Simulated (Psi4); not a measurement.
# NO2F (nitryl fluoride) at B3LYP/6-31G(d) (Cartesian functions)

What is the energy change on altering one bond length of NO2F (nitryl fluoride) at B3LYP/6-31G* (Cartesian functions)? 

The results are computed with Psi4 1.11.

2 further runs of the same task are left out: 2 set aside as unsound or not needed.

### 1 The molecule

NO2F: 4 atoms, total charge 0, spin state singlet. SMILES: `O=[N+]([O-])F`. Geometry: relaxed at PBE0-D4/def2-TZVP.

Bond lengths: O1–N2 1.170 Å, N2–O3 1.170 Å, N2–F4 1.442 Å. Angles: O1–N2–O3 135.6°, O1–N2–F4 112.2°, O3–N2–F4 112.2°.

### 2 Energy and forces at B3LYP/6-31G(d) (Cartesian functions)

File input.json:

```json
{
  "schema_name": "qcschema_input",
  "schema_version": 1,
  "molecule": {
    "schema_name": "qcschema_molecule",
    "schema_version": 2,
    "symbols": ["O", "N", "O", "F"],
    "geometry": [0.35581653, 0.888039, 2.11696569, 0.15064897, -0.13568234, 0.16845019, 0.90060568, -2.01951251, -0.71219998, -1.40707118, 1.26715585, -1.5732159],
    "molecular_charge": 0,
    "molecular_multiplicity": 1,
    "fix_symmetry": "c1"
  },
  "driver": "gradient",
  "model": {
    "method": "b3lyp",
    "basis": "6-31G*"
  },
  "keywords": {
    "puream": false,
    "e_convergence": 1e-09,
    "d_convergence": 1e-08,
    "scf_type": "pk",
    "dft_radial_points": 99,
    "dft_spherical_points": 590,
    "scf_properties": ["WIBERG_LOWDIN_INDICES", "MULLIKEN_CHARGES", "QUADRUPOLE"]
  }
}
```

Run with:

```
$ psi4 --qcschema input.json -n 1 --memory 2200MB
```

stdout:

```text
[...]
  Running in c1 symmetry.
[...]
  Nuclear repulsion =  124.476506328331524
[...]
  Multiplicity = 1
[...]
  Nalpha       = 16
  Nbeta        = 16
[...]
    Number of basis functions: 60
[...]
   @RKS iter   1:  -304.70389615926371    5.50995e-02   1.21310e-02 ADIIS/DIIS
[...]
   @RKS iter  12:  -304.87837976997372    2.27374e-13   1.30918e-09 DIIS
[...]
    Orbital Energies [Eh]
    ---------------------
    Doubly Occupied:
       1A    -24.742502     2A    -19.262035     3A    -19.262023
       4A    -14.688154     5A     -1.361047     6A     -1.200074
       7A     -1.177876     8A     -0.708567     9A     -0.629102
      10A     -0.623495    11A     -0.585802    12A     -0.452436
      13A     -0.433117    14A     -0.400222    15A     -0.386431
      16A     -0.357357
[...]
  @RKS Final Energy:  -304.87837976997372
   => Energetics <=
    Nuclear Repulsion Energy =            124.4765063283315243
    One-Electron Energy =                -666.1892291175247465
    Two-Electron Energy =                 264.6755377920438832
    DFT Exchange-Correlation Energy =     -27.8411947728243767
    Empirical Dispersion Energy =           0.0000000000000000
    VV10 Nonlocal Energy =                  0.0000000000000000
    Total Energy =                       -304.8783797699737192
[...]
 Multipole Moments:
 ------------------------------------------------------------------------------------
     Multipole            Electronic (a.u.)      Nuclear  (a.u.)        Total (a.u.)
 ------------------------------------------------------------------------------------
 L = 1.  Multiply by 2.5417464519 to convert [e a0] to [Debye]
 Dipole X            :         -0.6369279            0.6708565            0.0339286
 Dipole Y            :          0.5735837           -0.6041481           -0.0305644
 Dipole Z            :         -0.7121301            0.7500699            0.0379398
 Magnitude           :                                                    0.0593697
 L = 2.  Multiply by 1.3450342976 to convert [e a0^2] to [Debye ang]
 Quadrupole XX       :        -40.0383926           25.4173136          -14.6210790
 Quadrupole XY       :         28.9274190          -28.1567101            0.7707089
[...]
  Mulliken Charges: (a.u.)
   Center  Symbol    Alpha    Beta     Spin     Total
       1     O     4.14573  4.14573  0.00000 -0.29146
       2     N     3.09167  3.09167  0.00000  0.81666
       3     O     4.14573  4.14573  0.00000 -0.29146
       4     F     4.61687  4.61687  0.00000 -0.23374
   Total alpha = 16.00000, Total beta = 16.00000, Total charge = -0.00000
  Wiberg Bond Indices using Orthogonal Lowdin Orbitals:
[...]
  -Total Gradient:
     Atom            X                  Y                   Z
    ------   -----------------  -----------------  -----------------
       1       -0.004523795982    -0.015646884689    -0.033115950181
       2        0.011138055939    -0.010035988638     0.012455024894
       3       -0.013415998445     0.031807339054     0.013057293819
       4        0.006803247999    -0.006125824469     0.007605318305
[...]
```

The result, in JSON:

```text
{
 "driver": "gradient",
 "model": {
  "method": "b3lyp",
  "basis": "6-31G*"
 },
 "success": true,
 "return_result": [-0.004523795981526933, -0.015646884689209828, -0.03311595018147251, 0.011138055939215519, -0.0100359886384781, 0.012455024894354419, -0.013415998445326816, 0.03180733905442257, 0.013057293818930504, 0.00680324799933088, -0.0061258244689470776, 0.007605318304634845],
 "properties": {
  "calcinfo_nbasis": 60,
  "calcinfo_nmo": 60,
  "calcinfo_nalpha": 16,
  "calcinfo_nbeta": 16,
  "calcinfo_natom": 4,
  "nuclear_repulsion_energy": 124.47650632833152,
  "return_energy": -304.8783797699737,
  "return_gradient": [-0.004523795981526933, -0.015646884689209828, -0.03311595018147251, 0.011138055939215519, -0.0100359886384781, 0.012455024894354419, -0.013415998445326816, 0.03180733905442257, 0.013057293818930504, 0.00680324799933088, -0.0061258244689470776, 0.007605318304634845],
  "scf_one_electron_energy": -666.1892291175247,
  "scf_two_electron_energy": 264.6755377920439,
  "scf_xc_energy": -27.841194772824377,
  "scf_dipole_moment": [0.033928630868683474, -0.03056442120345859, 0.03793980755679627],
  "scf_total_energy": -304.8783797699737,
  "scf_total_gradient": [-0.004523795981526933, -0.015646884689209828, -0.03311595018147251, 0.011138055939215519, -0.0100359886384781, 0.012455024894354419, -0.013415998445326816, 0.03180733905442257, 0.013057293818930504, 0.00680324799933088, -0.0061258244689470776, 0.007605318304634845],
  "scf_iterations": 12
 }
}
```

Run time: 13 s. Hardware: 1 thread of AMD EPYC 7R43 (Zen 3), shared host; peak memory 0.58 GiB.

### 3 The distorted shape: the energy at B3LYP/6-31G(d) (Cartesian functions)

File run.py:

```python
import numpy as np
from ase.calculators.psi4 import Psi4
from ase import Atoms

a = Atoms(['O', 'N', 'O', 'F'], positions=[
    [0.311961, 0.358556, 1.258525],
    [0.203391, -0.183174, 0.227415],
    [0.600251, -1.180054, -0.238605],
    [-0.744590, 0.670550, -0.832510],
])
calc = Psi4(atoms=a, method='b3lyp', basis='6-31G*', memory='2200MB', num_threads=1, charge=0, multiplicity=1, label='calc', reference='rks')
calc.psi4.set_options({'puream': False, 'e_convergence': 1e-09, 'd_convergence': 1e-08, 'scf_type': 'pk', 'dft_radial_points': 99, 'dft_spherical_points': 590})
a.calc = calc

print(f'energy: {a.get_potential_energy():.6f} eV')
```

Run with:

```
$ python run.py
```

calc.dat:

```text
[...]
  Running in c1 symmetry.
[...]
  Nuclear repulsion =  118.641498230217323
[...]
  Multiplicity = 1
[...]
  Nalpha       = 16
  Nbeta        = 16
[...]
    Number of basis functions: 60
[...]
   @RKS iter   1:  -304.69981205548083   -1.35211e-01   1.17997e-02 ADIIS/DIIS
[...]
   @RKS iter  12:  -304.86896667592987   -9.66338e-13   1.99508e-09 DIIS
[...]
    Orbital Energies [Eh]
    ---------------------
    Doubly Occupied:
       1A    -24.695530     2A    -19.291437     3A    -19.291424
       4A    -14.688119     5A     -1.350925     6A     -1.192560
       7A     -1.134862     8A     -0.698829     9A     -0.626861
      10A     -0.624967    11A     -0.600088    12A     -0.414589
      13A     -0.406402    14A     -0.390226    15A     -0.386756
      16A     -0.365724
[...]
  @RKS Final Energy:  -304.86896667592987
   => Energetics <=
    Nuclear Repulsion Energy =            118.6414982302173229
    One-Electron Energy =                -654.7617528255889283
    Two-Electron Energy =                 259.0321123236174685
    DFT Exchange-Correlation Energy =     -27.7808244041757106
    Empirical Dispersion Energy =           0.0000000000000000
    VV10 Nonlocal Energy =                  0.0000000000000000
    Total Energy =                       -304.8689666759298689
[...]
 Multipole Moments:
 ------------------------------------------------------------------------------------
     Multipole            Electronic (a.u.)      Nuclear  (a.u.)        Total (a.u.)
 ------------------------------------------------------------------------------------
 L = 1.  Multiply by 2.5417464519 to convert [e a0] to [Debye]
 Dipole X            :         -0.4664638            0.7536606            0.2871968
 Dipole Y            :          0.4200710           -0.6787187           -0.2586477
 Dipole Z            :         -0.5215392            0.8426521            0.3211129
 Magnitude           :                                                    0.5024879
[...]
```

The script printed:

```text
energy: -8295.907139 eV
```

It took 12 s on 1 thread of AMD EPYC 7R43 (Zen 3), shared host; peak memory 0.59 GiB.

### 4 Summary of results

At B3LYP/6-31G* (Cartesian functions):

```
                                                         quantity          value
                                        first shape: total energy  -304.87838 Eh
                                       first shape: dipole moment         0.15 D
                                         first shape: HOMO energy       -9.72 eV
                                         first shape: LUMO energy       -2.46 eV
                                       first shape: HOMO–LUMO gap        7.26 eV
                            first shape: largest force on an atom     1.898 eV/Å
                                    distorted shape: total energy  -304.86897 Eh
                                   distorted shape: dipole moment         1.28 D
                                     distorted shape: HOMO energy       -9.95 eV
                                     distorted shape: LUMO energy       -2.97 eV
                                   distorted shape: HOMO–LUMO gap        6.98 eV
energy change with the N2–F4 bond stretched from 1.442 to 1.659 Å       0.256 eV
```

In words: With the N2–F4 bond stretched from 1.442 to 1.659 Å the energy rises by 0.26 eV (5.9 kcal/mol). The first shape isn't relaxed at this level, so the change isn't measured from a minimum. The largest force (first shape) is 1.90 eV/Å: the shape isn't a stationary point for this species at this level. Mulliken charges (first shape) run from -0.29 on O1 to +0.82 on N2; they depend strongly on the basis.
